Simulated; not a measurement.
Born–Oppenheimer molecular dynamics of C$_{2}$H$_{6}$NO (10 atoms, charge 1, multiplicity 1). It goes on from the last frame of an earlier run, with new velocities.

Computed with UKS BLYP-D4/STO-3G.

- ensemble: NVT, Langevin thermostat
- time step: 0.5 fs
- steps asked: 100
- set temperature: 1500 K
- friction: 0.02 /fs
- seed: 351521

Frames 2.5 fs apart, positions in Å, forces in eV/Å.

Velocities at 0.0 fs (Å/ps):

```
C 8.32 3.76 -19.27
O 2.64 -3.64 12.21
C 0.04 -2.37 4.02
N -10.94 7.89 7.34
H -25.17 62.74 18.30
H -9.28 -38.54 -1.83
H -13.90 -6.58 -25.86
H -14.02 -74.25 -21.96
H 47.65 -33.27 -29.57
H 25.27 21.48 -53.23
```

```xyz
10
Properties=species:S:1:pos:R:3:forces:R:3 time_fs=0.0 energy_less_start_eV=0.000 T=1350
C 0.214 1.831 -0.693 -0.14 1.06 0.00
O -0.237 1.010 0.212 0.19 -0.50 -0.14
C 0.094 -0.746 -0.060 -0.39 -0.67 -0.47
N -0.439 -1.535 0.954 -0.16 0.53 0.20
H -0.044 2.945 -0.512 0.34 -0.81 -0.33
H 0.822 1.543 -1.622 -0.29 -0.03 0.48
H -0.436 -0.895 -1.039 -0.08 0.12 0.20
H 1.193 -0.790 -0.198 0.51 0.48 0.44
H -0.108 -1.478 1.964 0.32 -0.10 -0.47
H -1.468 -1.734 0.877 -0.30 -0.09 0.10
10
Properties=species:S:1:pos:R:3:forces:R:3 time_fs=2.5 energy_less_start_eV=0.788 T=1071
C 0.240 1.842 -0.741 -2.30 1.01 3.65
O -0.225 1.001 0.247 1.59 1.47 -2.74
C 0.087 -0.761 -0.057 0.18 -1.08 -1.83
N -0.464 -1.515 0.971 1.57 1.12 -1.12
H -0.069 3.068 -0.508 1.16 -3.48 -1.09
H 0.810 1.430 -1.633 -0.07 0.42 0.03
H -0.469 -0.909 -1.069 0.34 0.41 1.43
H 1.183 -0.959 -0.253 -0.05 1.11 0.64
H -0.013 -1.598 1.917 -0.29 -0.21 0.02
H -1.439 -1.694 0.757 -2.13 -0.77 0.99
10
Properties=species:S:1:pos:R:3:forces:R:3 time_fs=5.0 energy_less_start_eV=1.056 T=1141
C 0.268 1.861 -0.766 -2.32 -2.56 3.70
O -0.200 0.985 0.275 2.24 2.66 -4.02
C 0.078 -0.794 -0.064 2.37 -0.44 -0.51
N -0.481 -1.491 0.987 -1.38 0.28 -1.80
H -0.053 3.004 -0.568 0.97 -2.00 -0.79
H 0.772 1.347 -1.689 -0.43 1.21 0.88
H -0.463 -0.887 -1.023 -0.68 0.16 -0.22
H 1.190 -1.039 -0.289 -0.90 1.30 0.84
H 0.070 -1.723 1.868 -0.87 -0.18 -0.31
H -1.506 -1.689 0.684 1.00 -0.43 2.23
10
Properties=species:S:1:pos:R:3:forces:R:3 time_fs=7.5 energy_less_start_eV=1.231 T=775
C 0.280 1.861 -0.774 -0.66 -9.54 2.48
O -0.169 0.967 0.284 2.40 3.26 -4.31
C 0.082 -0.829 -0.075 2.10 0.62 1.29
N -0.493 -1.466 0.986 -2.46 -0.51 -1.54
H -0.025 2.835 -0.707 -1.10 4.83 0.45
H 0.706 1.379 -1.746 -0.19 0.84 1.17
H -0.476 -0.860 -0.967 -1.73 0.03 -2.34
H 1.162 -1.034 -0.287 0.20 0.79 0.54
H 0.096 -1.816 1.782 -0.49 -0.34 0.30
H -1.536 -1.733 0.714 1.93 0.02 1.97
10
Properties=species:S:1:pos:R:3:forces:R:3 time_fs=10.0 energy_less_start_eV=0.614 T=1302
C 0.273 1.824 -0.774 -2.91 -2.46 3.55
O -0.139 0.961 0.277 2.08 2.85 -3.82
C 0.098 -0.855 -0.074 -3.51 1.36 -1.62
N -0.520 -1.448 0.980 1.05 -0.77 0.67
H -0.074 2.908 -0.815 0.37 -0.31 0.77
H 0.623 1.434 -1.741 0.83 -0.66 -0.69
H -0.580 -0.883 -0.989 0.78 0.19 0.33
H 1.140 -0.971 -0.270 2.21 0.06 0.08
H 0.081 -1.865 1.729 -0.15 -0.11 0.50
H -1.480 -1.820 0.856 -0.75 -0.15 0.23
10
Properties=species:S:1:pos:R:3:forces:R:3 time_fs=12.5 energy_less_start_eV=0.985 T=830
C 0.248 1.771 -0.758 -3.12 3.20 1.58
O -0.114 0.974 0.257 1.14 1.28 -2.05
C 0.110 -0.857 -0.079 -3.69 0.84 -2.18
N -0.546 -1.438 0.965 2.82 -1.53 2.67
H -0.123 3.024 -0.847 1.24 -3.71 1.14
H 0.600 1.472 -1.752 0.91 -1.11 -0.87
H -0.633 -0.913 -0.981 1.77 0.40 0.59
H 1.207 -0.870 -0.233 0.34 -0.22 0.26
H 0.060 -1.854 1.741 -0.13 0.66 -0.13
H -1.450 -1.940 1.006 -1.29 0.19 -1.02
10
Properties=species:S:1:pos:R:3:forces:R:3 time_fs=15.0 energy_less_start_eV=0.897 T=880
C 0.215 1.740 -0.747 -0.25 3.52 -3.59
O -0.087 0.992 0.237 -0.26 -0.95 0.81
C 0.100 -0.849 -0.086 0.26 0.22 -0.81
N -0.552 -1.434 0.960 -0.57 -3.56 3.92
H -0.079 2.918 -0.838 0.58 -2.20 1.12
H 0.641 1.438 -1.795 -0.17 -0.50 1.36
H -0.581 -0.986 -0.972 0.85 0.68 -0.56
H 1.289 -0.809 -0.185 -2.38 -0.43 0.34
H 0.018 -1.810 1.813 -0.24 1.09 -1.00
H -1.541 -2.002 1.068 2.19 2.13 -1.59
10
Properties=species:S:1:pos:R:3:forces:R:3 time_fs=17.5 energy_less_start_eV=0.819 T=886
C 0.183 1.716 -0.750 2.91 -1.84 -6.03
O -0.063 1.006 0.226 -1.33 -3.41 3.56
C 0.093 -0.844 -0.089 -0.97 -0.74 1.55
N -0.558 -1.440 0.983 -0.84 -1.48 0.85
H 0.006 2.723 -0.778 -1.02 5.10 0.48
H 0.677 1.373 -1.775 -0.78 -0.10 1.52
H -0.513 -1.067 -0.996 0.42 0.84 -0.79
H 1.226 -0.831 -0.071 -0.60 -0.22 -0.19
H -0.048 -1.769 1.832 0.99 0.48 0.49
H -1.544 -1.923 1.075 1.24 1.37 -1.43
10
Properties=species:S:1:pos:R:3:forces:R:3 time_fs=20.0 energy_less_start_eV=0.496 T=1599
C 0.169 1.685 -0.782 1.85 2.22 -3.52
O -0.044 1.011 0.229 -1.58 -3.94 3.86
C 0.071 -0.836 -0.081 -2.05 -1.02 2.45
N -0.564 -1.452 1.005 2.91 1.49 -1.56
H 0.044 2.774 -0.698 -0.24 1.25 -0.27
H 0.673 1.254 -1.684 -0.23 -0.01 -0.72
H -0.435 -1.084 -1.043 0.23 0.79 -0.38
H 1.132 -0.926 0.086 1.83 0.24 -0.66
H -0.018 -1.695 1.842 0.55 -0.08 1.03
H -1.497 -1.784 0.983 -3.28 -0.94 -0.23
10
Properties=species:S:1:pos:R:3:forces:R:3 time_fs=22.5 energy_less_start_eV=1.051 T=1328
C 0.170 1.657 -0.841 0.71 4.56 1.30
O -0.015 1.006 0.242 -1.17 -2.05 1.18
C 0.045 -0.837 -0.064 1.62 -0.91 2.18
N -0.554 -1.458 1.015 -1.13 -0.29 0.04
H 0.078 2.906 -0.639 0.23 -3.19 -1.47
H 0.674 1.100 -1.647 0.03 0.25 -1.74
H -0.338 -1.063 -1.095 -0.09 0.62 0.20
H 1.108 -1.028 0.207 0.83 0.94 -1.48
H 0.063 -1.633 1.924 -1.96 0.19 -1.59
H -1.599 -1.683 0.859 0.92 -0.13 1.39
10
Properties=species:S:1:pos:R:3:forces:R:3 time_fs=25.0 energy_less_start_eV=1.560 T=1015
C 0.179 1.657 -0.901 1.96 -0.23 1.64
O 0.013 0.993 0.244 -0.70 -0.10 -1.62
C 0.035 -0.852 -0.040 4.72 -0.25 1.06
N -0.550 -1.465 1.020 -4.50 -0.74 -0.48
H 0.142 2.867 -0.707 0.03 -2.46 -1.37
H 0.710 0.958 -1.749 -1.47 2.28 0.74
H -0.249 -0.993 -1.127 -0.42 0.22 0.72
H 1.139 -1.087 0.254 -0.63 1.41 -1.84
H 0.070 -1.568 1.930 -2.08 -0.14 -1.21
H -1.678 -1.627 0.793 3.09 0.01 2.36
10
Properties=species:S:1:pos:R:3:forces:R:3 time_fs=27.5 energy_less_start_eV=1.161 T=1268
C 0.184 1.652 -0.950 2.19 -7.13 1.52
O 0.037 0.987 0.236 -0.58 0.84 -2.79
C 0.041 -0.871 -0.009 5.25 1.07 -1.47
N -0.566 -1.473 1.018 -4.05 -0.17 -2.70
H 0.200 2.704 -0.871 -0.18 3.26 -0.40
H 0.690 0.934 -1.827 -1.68 2.38 1.34
H -0.166 -0.927 -1.133 -0.85 -0.18 1.20
H 1.170 -1.047 0.196 -0.94 0.92 -0.85
H -0.021 -1.514 1.862 0.46 -0.58 2.64
H -1.616 -1.575 0.865 0.37 -0.39 1.52
```

Of the whole run (50 fs, mean temperature of the second half 1423 K): A run of 0.05 ps of so small a system gives no equilibrium averages. Limits of this set-up: minimal basis, the dipole of an ion depends on the origin.

Time of the run: 2.9 min on 1 thread of Arm Neoverse V2, on a shared host, peak memory 0.11 GiB.
